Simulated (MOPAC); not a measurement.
**C3H3FS (SMILES FCC1=CS1): MNDOD**

Aim: the vertical ionisation energy of C3H3FS at MNDOD, from 2 runs. 

The results are computed with MOPAC 23.2.5.

29 further runs of the same task are left out: 29 set aside as unsound or not needed.

**1. The structure to begin with**

C3H3FS: 8 atoms, total charge 0, spin state singlet. As SMILES, `FCC1=CS1`. Geometry: optimised at MNDOD. This is one conformer, not always the lowest.

Bond lengths: F1–C2 1.353 Å, C2–C3 1.487 Å, C3–C4 1.326 Å, C3–S5 1.831 Å, C4–S5 1.811 Å, C2–H6 1.125 Å, C2–H7 1.125 Å, C4–H8 1.068 Å. Some angles: F1–C2–C3 112.6°, C2–C3–C4 153.8°, C2–C3–S5 138.4°, C4–C3–S5 67.9°, C3–C4–S5 69.5°, C3–S5–C4 42.7°, F1–C2–H6 109.4°, F1–C2–H7 109.4°, C3–C2–H6 109.2°, C3–C2–H7 109.2°.

**2. The harmonic vibrations at MNDOD**

c3h3fs.mop reads:

```
mndod thermo(200,600,200) force aux(precision=9) threads=1
C3H3FS, MNDOD

F      0.604198 +1     1.151843 +1     1.566075 +1
C      0.185371 +1     1.195417 +1     0.279941 +1
C     -0.476124 +1    -0.065210 +1    -0.149000 +1
C     -0.917427 +1    -1.300818 +1     0.040436 +1
S     -1.267285 +1    -0.753155 +1    -1.650102 +1
H      1.063857 +1     1.399783 +1    -0.391913 +1
H     -0.531110 +1     2.052478 +1     0.149594 +1
H     -1.058886 +1    -2.159511 +1     0.658842 +1
```

Launch:

```sh
mopac c3h3fs.mop
```

c3h3fs.out:

```text
MOPAC v23.2.5
MNDOD CALCULATION RESULTS

 *  MNDOD      - The MNDOD Hamiltonian to be used
 *  FORCE      - FORCE CALCULATION SPECIFIED
 *  THREADS=1  - MULTI-THREADING NOT USED
 *  AUX        - OUTPUT AUXILIARY INFORMATION
 *  THERMO     - THERMODYNAMIC QUANTITIES TO BE CALCULATED
mndod thermo(200,600,200) force aux(precision=9) threads=1
 C3H3FS, MNDOD

   ATOM   CHEMICAL          X               Y               Z
  NUMBER   SYMBOL      (ANGSTROMS)     (ANGSTROMS)     (ANGSTROMS)

     1       F          0.60419800  *   1.15184300  *   1.56607500  *
     2       C          0.18537100  *   1.19541700  *   0.27994100  *
     3       C         -0.47612400  *  -0.06521000  *  -0.14900000  *
[... 4 lines of this table left out ...]
     8       H         -1.05888600  *  -2.15951100  *   0.65884200  *

          CARTESIAN COORDINATES

    NO.       ATOM           X           Y           Z

     1         F          0.6042      1.1518      1.5661
     2         C          0.1854      1.1954      0.2799
     3         C         -0.4761     -0.0652     -0.1490
[... 4 lines of this table left out ...]
     8         H         -1.0589     -2.1595      0.6588

           Empirical Formula: C3 H3 F S  =     8 atoms

      MOLECULAR POINT GROUP   :   Cs

      RHF CALCULATION, NO. OF DOUBLY OCCUPIED LEVELS = 14

          HEAT OF FORMATION =      31.379164 KCALS/MOLE

          CARTESIAN COORDINATE DERIVATIVES

   NUMBER  ATOM         X            Y            Z

     1       F      0.001598    -0.000398    -0.000556
     2       C     -0.001323     0.000559     0.001820
     3       C     -0.000249    -0.000561     0.000090
[... 4 lines of this table left out ...]
     8       H      0.000494    -0.001560     0.001553

 DIPOLE           X         Y         Z       TOTAL
 POINT-CHG.     0.960     0.223     0.000     0.985
 HYBRID        -0.770     0.080     0.000     0.774
 SUM            0.190     0.303     0.000     0.357

          GRADIENT NORM =   0.00726

          MOLECULAR WEIGHT =   90.12

          ROTATIONAL CONSTANTS IN CM(-1)

          A =    0.47387982   B =    0.06984517   C =    0.06160470

           PRINCIPAL MOMENTS OF INERTIA IN UNITS OF 10**(-40)*GRAM-CM**2

          A =       59.0740   B =      400.8007   C =      454.4132

          ORIENTATION OF MOLECULE IN FORCE CALCULATION

    NO.       ATOM         X         Y         Z

     1          F      -2.0069   -1.3412    0.0000
     2          C      -0.6536   -1.3412    0.0000
     3          C      -0.0818    0.0313    0.0000
[... 4 lines of this table left out ...]
     8          H      -0.7367    2.2561    0.0000

    FIRST DERIVATIVES WILL BE USED IN THE CALCULATION OF SECOND DERIVATIVES

          ESTIMATED TIME TO COMPLETE CALCULATION =        0.38 SECONDS

    FOR POINT-GROUP Cs   THERE ARE   2 UNIQUE SYMMETRY FUNCTIONS.

 STEP:   1 TIME =     0.00 SECS, INTEGRAL =      0.00 TIME LEFT: 172799.99
 STEP:   2 TIME =     0.01 SECS, INTEGRAL =      0.01 TIME LEFT: 172799.98
 STEP:   3 TIME =     0.01 SECS, INTEGRAL =      0.02 TIME LEFT: 172799.97
 STEP:   4 TIME =     0.01 SECS, INTEGRAL =      0.03 TIME LEFT: 172799.96
 STEP:   5 TIME =     0.01 SECS, INTEGRAL =      0.04 TIME LEFT: 172799.95
 STEP:   6 TIME =     0.00 SECS, INTEGRAL =      0.04 TIME LEFT: 172799.95
 STEP:   7 TIME =     0.01 SECS, INTEGRAL =      0.05 TIME LEFT: 172799.94
 STEP:   8 TIME =     0.01 SECS, INTEGRAL =      0.06 TIME LEFT: 172799.93
 STEP:   9 TIME =     0.01 SECS, INTEGRAL =      0.07 TIME LEFT: 172799.92
 STEP:  10 TIME =     0.01 SECS, INTEGRAL =      0.08 TIME LEFT: 172799.91
 STEP:  11 TIME =     0.01 SECS, INTEGRAL =      0.09 TIME LEFT: 172799.91
 STEP:  12 TIME =     0.01 SECS, INTEGRAL =      0.09 TIME LEFT: 172799.90
 STEP:  13 TIME =     0.01 SECS, INTEGRAL =      0.10 TIME LEFT: 172799.89
 STEP:  14 TIME =     0.01 SECS, INTEGRAL =      0.11 TIME LEFT: 172799.88
 STEP:  15 TIME =     0.01 SECS, INTEGRAL =      0.12 TIME LEFT: 172799.87
 STEP:  16 TIME =     0.00 SECS, INTEGRAL =      0.12 TIME LEFT: 172799.87
 STEP:  17 TIME =     0.01 SECS, INTEGRAL =      0.13 TIME LEFT: 172799.86
 STEP:  18 TIME =     0.01 SECS, INTEGRAL =      0.14 TIME LEFT: 172799.85
 STEP:  19                       INTEGRAL =      0.14 TIME LEFT: 172799.85
 STEP:  20                       INTEGRAL =      0.14 TIME LEFT: 172799.85
 STEP:  21                       INTEGRAL =      0.14 TIME LEFT: 172799.85
 STEP:  22 TIME =     0.01 SECS, INTEGRAL =      0.15 TIME LEFT: 172799.84
 STEP:  23 TIME =     0.01 SECS, INTEGRAL =      0.16 TIME LEFT: 172799.84
 STEP:  24 TIME =     0.01 SECS, INTEGRAL =      0.16 TIME LEFT: 172799.83

(To convert to Hartree/Bohr^2, multiply by (10^(-21) x N x a0^2)/(4.184 x 627.51) =  0.0642)

           FORCE MATRIX IN MILLIDYNES/ANGSTROM

                  F  1       C  2       C  3       C  4       S  5       H  6
 ------------------------------------------------------------------------------
     F    1  11.254685
     C    2   9.053490  17.969105
     C    3   1.246996   5.117354  18.576146
     C    4   0.017605   0.579769  11.040634  18.538071
     S    5   0.079727   0.399171   4.219277   4.394348   7.389734
     H    6   1.072399   4.807238   0.671057   0.022231   0.020614   5.877298
     H    7   1.071992   4.807260   0.671631   0.022239   0.020653   0.553849
     H    8   0.005536   0.047970   0.470356   6.440835   0.403394   0.008735

                  H  7       H  8
 ------------------------------
     H    7   5.877298
     H    8   0.008686   6.907994

          HEAT OF FORMATION =      31.379164 KCALS/MOLE

          ZERO POINT ENERGY      34.814 KCAL/MOL

           NORMAL COORDINATE ANALYSIS (Total motion = 1 Angstrom)

   Root No.       1         2         3         4         5         6         7         8

                 1 A"      1 A'      2 A"      2 A'      3 A'      3 A"      4 A'      5 A'

                  51.5     224.2     362.4     397.1     723.8     879.9     909.1    1027.2

           1    0.0000   -0.0119   -0.0000    0.1435    0.0302   -0.0000    0.0148   -0.0146
[... 22 lines of this table left out ...]
          24   -0.1190   -0.0000   -0.2051    0.0000   -0.0000    0.7269    0.0000   -0.0000

   Root No.       9        10        11        12        13        14        15        16

                 4 A"      6 A'      5 A"      7 A'      8 A'      9 A'     10 A'      6 A"

                1043.6    1075.3    1310.9    1417.7    1439.3    1586.7    1954.7    3172.4

           1   -0.0000   -0.0186    0.0000   -0.0186   -0.0741   -0.0986    0.0037   -0.0000
[... 22 lines of this table left out ...]
          24   -0.0288    0.0000    0.0018   -0.0000   -0.0000   -0.0000   -0.0000   -0.0001

   Root No.      17        18

                11 A'     12 A'

                3234.5    3544.0

           1    0.0032   -0.0000
[... 22 lines of this table left out ...]
          24   -0.0000    0.0000

           MASS-WEIGHTED COORDINATE ANALYSIS (NORMAL COORDINATES)

   Root No.       1         2         3         4         5         6         7         8

                 1 A"      1 A'      2 A"      2 A'      3 A'      3 A"      4 A'      5 A'

                  51.5     224.2     362.4     397.1     723.8     879.9     909.1    1027.2

           1    0.0000   -0.0545   -0.0000    0.4589    0.1493   -0.0000    0.0450   -0.0847
[... 22 lines of this table left out ...]
          24   -0.1524   -0.0000   -0.2568    0.0000   -0.0000    0.8685    0.0000   -0.0000

   Root No.       9        10        11        12        13        14        15        16

                 4 A"      6 A'      5 A"      7 A'      8 A'      9 A'     10 A'      6 A"

                1043.6    1075.3    1310.9    1417.7    1439.3    1586.7    1954.7    3172.4

           1   -0.0000   -0.1107    0.0000   -0.1181   -0.4523   -0.4335    0.0116   -0.0000
[... 22 lines of this table left out ...]
          24   -0.0406    0.0000    0.0027   -0.0000   -0.0000   -0.0000   -0.0000   -0.0002

   Root No.      17        18

                11 A'     12 A'

                3234.5    3544.0

           1    0.0200   -0.0000
[... 22 lines of this table left out ...]
          24   -0.0000    0.0000

          DESCRIPTION OF VIBRATIONS

 VIBRATION          1    1A"         ATOM PAIR     ENERGY CONTRIBUTION    RADIAL
 FREQUENCY            51.51         F 1 -- C 2         +30.3% (999.0%)      0.0%
 TRANSITION DIPOLE   0.4462         C 2 -- C 3         +21.1% (898.7%)      0.0%
 TRAVEL (Ang.)       0.7202         C 2 -- H 6         +21.0% (896.1%)     89.8%
 REDUCED MASS        2.5236         C 2 -- H 7         +21.0% (896.1%)     89.8%
 EFFECTIVE MASS    768.2281
 FORCE CONSTANT      0.0039

 VIBRATION          2    1A'         ATOM PAIR     ENERGY CONTRIBUTION    RADIAL
 FREQUENCY           224.22         C 3 -- S 5         +19.4% (270.7%)      0.5%
 TRANSITION DIPOLE   0.4276         C 4 -- S 5         +18.4% (263.7%)      0.5%
 TRAVEL (Ang.)       0.3139         C 2 -- C 3         +18.1% (261.7%)      0.0%
 REDUCED MASS        3.0518         C 4 -- H 8         +15.0% (237.8%)     68.9%
 EFFECTIVE MASS     41.7031         C 3 -- C 4         +12.3% (215.1%)      0.0%
 FORCE CONSTANT      0.0904

 VIBRATION          3    2A"         ATOM PAIR     ENERGY CONTRIBUTION    RADIAL
 FREQUENCY           362.44         C 3 -- C 4         +24.1% (120.8%)      0.0%
 TRANSITION DIPOLE   0.3645         C 2 -- C 3         +23.4% (119.1%)      0.0%
 TRAVEL (Ang.)       0.1884         C 3 -- S 5         +19.5% (108.5%)      0.0%
 REDUCED MASS        5.2426         C 2 -- H 7         +14.6% ( 94.0%)      3.1%
 EFFECTIVE MASS     15.1903         C 2 -- H 6         +14.6% ( 94.0%)      3.1%
 FORCE CONSTANT      0.4057

 VIBRATION          4    2A'         ATOM PAIR     ENERGY CONTRIBUTION    RADIAL
 FREQUENCY           397.14         C 2 -- C 3         +18.6% (114.4%)      5.4%
 TRANSITION DIPOLE   0.4451         C 2 -- H 6         +17.4% (110.7%)      7.9%
 TRAVEL (Ang.)       0.1531         C 2 -- H 7         +17.4% (110.7%)      7.9%
 REDUCED MASS        7.2403         F 1 -- C 2         +11.2% ( 88.6%)      8.3%
 EFFECTIVE MASS     26.6116         C 4 -- S 5         +10.3% ( 85.3%)      3.3%
 FORCE CONSTANT      0.6728

 VIBRATION          5    3A'         ATOM PAIR     ENERGY CONTRIBUTION    RADIAL
 FREQUENCY           723.80         C 3 -- C 4         +19.7% ( 87.4%)      0.5%
 TRANSITION DIPOLE   0.2878         C 2 -- C 3         +17.3% ( 81.9%)      0.5%
 TRAVEL (Ang.)       0.1981         C 4 -- S 5         +16.1% ( 78.9%)     98.5%
 REDUCED MASS        2.3739         F 1 -- C 2         +11.3% ( 66.3%)      1.1%
 EFFECTIVE MASS     14.5262
 FORCE CONSTANT      0.7327

 VIBRATION          6    3A"         ATOM PAIR     ENERGY CONTRIBUTION    RADIAL
 FREQUENCY           879.94         C 4 -- H 8         +85.7% ( 97.7%)      0.0%
 TRANSITION DIPOLE   0.4851         C 3 -- C 4          +6.0% ( 25.8%)      0.0%
 TRAVEL (Ang.)       0.2581         C 4 -- S 5          +4.6% ( 22.7%)      0.0%
 REDUCED MASS        1.1501         C 2 -- H 7          +1.1% ( 11.1%)     13.0%
 EFFECTIVE MASS      2.6101
 FORCE CONSTANT      0.5246

 VIBRATION          7    4A'         ATOM PAIR     ENERGY CONTRIBUTION    RADIAL
 FREQUENCY           909.13         C 3 -- S 5         +25.4% ( 76.3%)     73.1%
 TRANSITION DIPOLE   1.8756         C 4 -- S 5         +23.2% ( 72.9%)     85.5%
 TRAVEL (Ang.)       0.1122         C 3 -- C 4         +18.8% ( 65.7%)     86.9%
 REDUCED MASS        5.8933         C 2 -- C 3         +15.2% ( 59.1%)      3.0%
 EFFECTIVE MASS     18.3792
 FORCE CONSTANT      2.8696

 VIBRATION          8    5A'         ATOM PAIR     ENERGY CONTRIBUTION    RADIAL
 FREQUENCY          1027.15         C 4 -- H 8         +47.0% ( 87.7%)      3.8%
 TRANSITION DIPOLE   0.3773         C 3 -- C 4         +14.7% ( 49.0%)      3.1%
 TRAVEL (Ang.)       0.2716         C 2 -- C 3         +11.7% ( 43.7%)     67.0%
 REDUCED MASS        0.8901         C 4 -- S 5          +9.7% ( 39.9%)     99.9%
 EFFECTIVE MASS      4.7155
 FORCE CONSTANT      0.5533

 VIBRATION          9    4A"         ATOM PAIR     ENERGY CONTRIBUTION    RADIAL
 FREQUENCY          1043.62         C 2 -- H 7         +31.0% ( 81.0%)     14.6%
 TRANSITION DIPOLE   0.5191         C 2 -- H 6         +31.0% ( 81.0%)     14.6%
 TRAVEL (Ang.)       0.2192         C 2 -- C 3         +19.2% ( 63.7%)      0.0%
 REDUCED MASS        1.3449         F 1 -- C 2         +16.0% ( 58.2%)      0.0%
 EFFECTIVE MASS      5.7465
 FORCE CONSTANT      0.8629

 VIBRATION         10    6A'         ATOM PAIR     ENERGY CONTRIBUTION    RADIAL
 FREQUENCY          1075.28         C 4 -- H 8         +19.3% ( 79.8%)     14.8%
 TRANSITION DIPOLE   0.5754         C 2 -- C 3         +18.5% ( 78.1%)     98.9%
 TRAVEL (Ang.)       0.1688         C 4 -- S 5         +18.3% ( 77.9%)      5.9%
 REDUCED MASS        2.2001         C 3 -- C 4         +13.1% ( 65.7%)     86.5%
 EFFECTIVE MASS     10.2330
 FORCE CONSTANT      1.4986

 VIBRATION         11    5A"         ATOM PAIR     ENERGY CONTRIBUTION    RADIAL
 FREQUENCY          1310.91         C 2 -- H 6         +46.0% ( 72.5%)      4.6%
 TRANSITION DIPOLE   0.2770         C 2 -- H 7         +46.0% ( 72.5%)      4.6%
 TRAVEL (Ang.)       0.3284         F 1 -- C 2          +4.4% ( 22.4%)      0.0%
 REDUCED MASS        0.4771         C 2 -- C 3          +3.5% ( 20.1%)      0.0%
 EFFECTIVE MASS      1.8716
 FORCE CONSTANT      0.4830

 VIBRATION         12    7A'         ATOM PAIR     ENERGY CONTRIBUTION    RADIAL
 FREQUENCY          1417.73         C 2 -- H 7         +37.8% ( 65.7%)      3.7%
 TRANSITION DIPOLE   0.6059         C 2 -- H 6         +37.8% ( 65.7%)      3.7%
 TRAVEL (Ang.)       0.2541         F 1 -- C 2         +12.4% ( 37.7%)     13.6%
 REDUCED MASS        0.7365         C 2 -- C 3         +10.9% ( 35.3%)     80.4%
 EFFECTIVE MASS      3.0429
 FORCE CONSTANT      0.8721

 VIBRATION         13    8A'         ATOM PAIR     ENERGY CONTRIBUTION    RADIAL
 FREQUENCY          1439.34         C 2 -- H 6         +34.4% ( 55.3%)      4.0%
 TRANSITION DIPOLE   0.2556         C 2 -- H 7         +34.4% ( 55.3%)      4.0%
 TRAVEL (Ang.)       0.2027         F 1 -- C 2         +26.4% ( 48.4%)     95.7%
 REDUCED MASS        1.1407         C 2 -- C 3          +4.6% ( 20.1%)      0.0%
 EFFECTIVE MASS      4.8215
 FORCE CONSTANT      1.3922

 VIBRATION         14    9A'         ATOM PAIR     ENERGY CONTRIBUTION    RADIAL
 FREQUENCY          1586.69         F 1 -- C 2         +33.1% ( 88.1%)     98.1%
 TRANSITION DIPOLE   1.7429         C 2 -- H 7         +23.3% ( 73.9%)      1.9%
 TRAVEL (Ang.)       0.0903         C 2 -- H 6         +23.3% ( 73.9%)      1.9%
 REDUCED MASS        5.2164         C 2 -- C 3         +18.7% ( 66.2%)     21.7%
 EFFECTIVE MASS     11.1995
 FORCE CONSTANT      7.7369

 VIBRATION         15   10A'         ATOM PAIR     ENERGY CONTRIBUTION    RADIAL
 FREQUENCY          1954.66         C 3 -- C 4         +42.0% ( 97.0%)     99.3%
 TRANSITION DIPOLE   1.9244         C 2 -- C 3         +22.0% ( 70.2%)     97.2%
 TRAVEL (Ang.)       0.0776         C 3 -- S 5         +19.3% ( 65.8%)     45.0%
 REDUCED MASS        5.7277         C 4 -- S 5          +8.5% ( 43.6%)     39.3%
 EFFECTIVE MASS     12.1915
 FORCE CONSTANT     12.8923

 VIBRATION         16    6A"         ATOM PAIR     ENERGY CONTRIBUTION    RADIAL
 FREQUENCY          3172.41         C 2 -- H 6         +49.1% ( 72.2%)     97.7%
 TRANSITION DIPOLE   0.2610         C 2 -- H 7         +49.1% ( 72.2%)     97.7%
 TRAVEL (Ang.)       0.2055         F 1 -- C 2          +0.9% (  9.8%)      0.0%
 REDUCED MASS        0.5032         C 2 -- C 3          +0.9% (  9.8%)      0.0%
 EFFECTIVE MASS      1.4622
 FORCE CONSTANT      2.9834

 VIBRATION         17   11A'         ATOM PAIR     ENERGY CONTRIBUTION    RADIAL
 FREQUENCY          3234.49         C 2 -- H 6         +49.4% ( 69.5%)     96.8%
 TRANSITION DIPOLE   0.1603         C 2 -- H 7         +49.4% ( 69.5%)     96.8%
 TRAVEL (Ang.)       0.2078         C 2 -- C 3          +0.5% (  7.3%)     23.5%
 REDUCED MASS        0.4828         F 1 -- C 2          +0.5% (  7.2%)     25.0%
 EFFECTIVE MASS      1.2428
 FORCE CONSTANT      2.9757

 VIBRATION         18   12A'         ATOM PAIR     ENERGY CONTRIBUTION    RADIAL
 FREQUENCY          3544.02         C 4 -- H 8         +96.2% ( 99.9%)    100.0%
 TRANSITION DIPOLE   0.6941         C 3 -- C 4          +2.0% ( 14.4%)     86.4%
 TRAVEL (Ang.)       0.1431         C 4 -- S 5          +1.7% ( 13.5%)     54.6%
 REDUCED MASS        0.9297
 EFFECTIVE MASS      1.5865
 FORCE CONSTANT      6.8794

      SYMMETRY NUMBER FOR POINT-GROUP Cs  =  1

          SYSTEM IS A GROUND STATE

 C3H3FS, MNDOD

          MOLECULE IS NOT LINEAR

          THERE ARE 18 GENUINE VIBRATIONS IN THIS SYSTEM
          THIS THERMODYNAMICS CALCULATION IS LIMITED TO
          MOLECULES WHICH HAVE NO INTERNAL ROTATIONS

                    CALCULATED THERMODYNAMIC PROPERTIES
                                          *
   TEMP. (K)   PARTITION FUNCTION   H.O.F.    ENTHALPY  HEAT CAPACITY ENTROPY
                                   KCAL/MOL   CAL/MOLE    CAL/K/MOL  CAL/K/MOL

 298.00  VIB.     0.1057D+02                  1472.7044     9.9895     9.6282
         ROT.     0.1170D+06                   888.3052     2.9809    26.1724
         INT.     0.1237D+07                  2361.0096    12.9704    35.8007
[... 19 lines of this table left out ...]
         TOT.                       38.313   10775.0786    27.2605    90.8898

   *: NOTE: HEATS OF FORMATION ARE RELATIVE TO THE
            ELEMENTS IN THEIR STANDARD STATE AT 298K
              (=  Standard Enthalpy of Formation).

            Hvib:  Zero-point energy is not included.
                   frequencies of less than zero cm-1 are not included.
            Hrot = (3/2)RT
            Htra = (3/2)RT + pV = (5/2)RT

            Heat capacity is Cp, not Cv

           FORCE CONSTANT IN CARTESIAN COORDINATES (Millidynes/A)

    ATOM   CHEMICAL       X               Y               Z
   NUMBER   SYMBOL  FORCE CONSTANT  FORCE CONSTANT  FORCE CONSTANT

      1       F       11.170662        1.049964        0.875780
      2       C       12.672422        9.328226        8.677587
      3       C        4.819426       17.419631        1.638474
[... 4 lines of this table left out ...]
      8       H        2.343596        5.082278        0.353474

 *                    *
 * JOB ENDED NORMALLY *
 *                    *

 TOTAL JOB TIME:             0.18 SECONDS

 == MOPAC DONE ==
```

Run time: 0.2 s. Hardware: 1 thread of Arm Neoverse N1, shared host.

(Part 1 of 2 ends here.)
